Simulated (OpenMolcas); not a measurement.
# HCl (hydrogen chloride): HF/cc-pVTZ

Wanted: an optimisation with harmonic vibrations of HCl (hydrogen chloride). 

Program for the calculation: OpenMolcas 26.06.

2 further runs of the same task are left out: 2 set aside as unsound or not needed.

## Step 1: The system as given

The species is HCl (2 atoms), meant as a singlet with charge 0. SMILES: `Cl`. The coordinates come from a PBE0-D4/def2-TZVP relaxation. The run starts from this shape.

Bond lengths: Cl1–H2 1.279 Å.

## Step 2: An optimisation with harmonic vibrations at HF/cc-pVTZ

mol.xyz reads:

```xyz
2

Cl     0.546000    -0.178500     0.280800
H     -0.546000     0.178500    -0.280800
```

test.inp reads:

```
* ClH Hartree-Fock
>>> EXPORT MOLCAS_PRINT=2

&gateway
 baslib = $CurrDir
 coord = mol.xyz
 basis = cc-pVTZ
 group = NoSym
>>> EXPORT MOLCAS_MAXITER=50
>>> Do While

&seward

&scf
 prorbitals = 0

&slapaf
>>> EndDo
>>> COPY $Project.Opt.xyz $CurrDir/final.xyz
>>> COPY $Project.slapaf.h5 $CurrDir/final.slapaf.h5

&mckinley

&mclr
 thermochemistry
 1
 1.0
 298.15
 End of PT
```

The basis set cc-pVTZ is read from a file made from the Basis Set Exchange's data (not shown).

Started as:

```sh
$ export MOLCAS_MEM=1860
$ pymolcas test.inp > test.log
```

The program printed:

```text
--- Start Module: gateway ---
[...]
--- Stop Module: gateway /rc=_RC_ALL_IS_WELL_ ---
[...]
      Basis functions           48
[...]
       Convergence after   8 Iterations
[...]
::    Total SCF energy                               -460.1067668676
[...]
 *              Molecular gradients               *
 **************************************************
  Irreducible representation: a
 ------------------------------------------------------------------------------------------
                              X                       Y                       Z
 ------------------------------------------------------------------------------------------
  CL1               6.57750339798913E-03   -2.15033764905237E-03    3.38271603308815E-03
  H2               -6.57750339798913E-03    2.15033764905237E-03   -3.38271603308726E-03
 ------------------------------------------------------------------------------------------
[...]
 Geometry is converged in   3 iterations to a Minimum Structure
*****************************************************************************************************************
*****************************************************************************************************************
++ Geometry section
********************************************************************************
  Geometrical information of the final structure
********************************************************************************
  NOTE: on convergence the final predicted structure will be printed here.
  This is not identical to the structure printed in the head of the output.
 *********************************************************
[...]
       Convergence after   3 Iterations
[...]
::    Total SCF energy                               -460.1068515193
[...]
      Total spin, S                                     0.0000000000
[...]
      Total electronic charge=   18.000000
      Total            charge=   -0.000000
[...]
      Dipole Moment (debye):
      Origin of the operator (angstrom)=    0.5108   -0.1670    0.2627
                   X= -1.0765E+00               Y=  3.5192E-01               Z= -5.5362E-01           Total=  1.2606E+00
      Quadrupole Moment (debye*angstrom):
[...]
--- Start Module: mclr ---
[...]
     Frequency:        i5.35     i5.28     i0.00      0.00      0.00   3138.29
[...]
        Frequency:           i5.35 cm-1
      ---------------------------------
[...]
--- Stop Module: mclr /rc=_RC_ALL_IS_WELL_ ---
--- Start Module: mclr ---
[...]
        Frequency:           i0.00 cm-1
      ---------------------------------
[...]
        Frequency:            0.00 cm-1
      ---------------------------------
[...]
        Frequency:            0.00 cm-1
      ---------------------------------
[...]
        Frequency:         3138.29 cm-1
      ---------------------------------
[...]
--- Stop Module: mclr /rc=_RC_ALL_IS_WELL_ ---
[...]
```

It took 17 s on 1 thread of AMD EPYC 7R43 (Zen 3), shared host; peak memory 0.38 GiB.

## Step 3: What came out

Level: HF/cc-pVTZ.

| quantity | value |
| --- | --- |
| total energy | -460.10685 Eh |
| dipole moment | 1.26 D |
| HOMO energy | -12.94 eV |
| LUMO energy | 3.43 eV |
| HOMO–LUMO gap | 16.37 eV |
| harmonic wavenumber | 3138 cm⁻¹ |
| zero-point energy | 18.8 kJ/mol |
| ideal-gas entropy at 298.15 K and 1 atm (symmetry number 1 as used) | 44.5 cal/(mol K) |

In words: At the final geometry: Bond lengths: Cl1–H2 1.267 Å. The one mode is real, so the shape is a minimum at this level.
